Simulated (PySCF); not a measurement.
Core binding energy against partial charge

C3H5N.
Numbering: `[CH3:1][C@@H:2]1[CH:3]=[N:4]1`

Binding energies: delta-SCF UKS SCAN, pcX-2 on the ionised atom, pcseg-1 elsewhere, spin-free X2C in PySCF. Charges: PBE0/pcSseg-1 ground-state density, for the ionised atom.

| atom | environment | C 1s (eV) | Mulliken (e) | IAO (e) | Hirshfeld (e) | ESP (e) |
| --- | --- | --- | --- | --- | --- | --- |
| C1 | methyl carbon | 290.90 | -0.225 | -0.428 | -0.122 | -0.426 |
| C2 | sp3 carbon bound to nitrogen | 291.80 | -0.180 | -0.046 | -0.011 | +0.054 |
| C3 | C=N carbon | 292.26 | +0.058 | 0.000 | +0.041 | +0.044 |

Problem. How well does each charge scheme correlate with the binding energies over these sites?

Solution. Hirshfeld: r = 1.00, slope 8.4 eV per e; IAO: r = 0.97, slope 2.9 eV per e; ESP: r = 0.94, slope 2.4 eV per e; Mulliken: r = 0.85, slope 3.9 eV per e. On 3 points no scheme stands out.

Problem. The point-charge model writes a binding energy as kq + V + constant, with V the potential of the other atoms' charges at the site. What does it give with the Hirshfeld charges?

Solution. V = Σ 14.40 eV Å × q/r over all other atoms: +1.52 eV at C1, -0.44 eV at C2, -0.65 eV at C3. Fitting binding energy − V to q gives k = 22.4 eV per e and leaves an rms residual of 0.21 eV, against 0.01 eV for the fit on q alone. The model has no term for differences in relaxation between sites.

Spin contamination (⟨S²⟩ against 0.75 for a pure doublet) is marked for C 1s of C3 (0.90), which makes this value less certain. Isolated species at its PBE0-D3(BJ)/def2-SVP geometry, gas phase.

Cost: of two timed runs behind this (inputs of 9 atoms), the shorter took 4.6 s of wall time and the longer 18 s, on one thread (processor not recorded). Of these: PBE0/pcSseg-1 NMR shielding, 4.6 s.
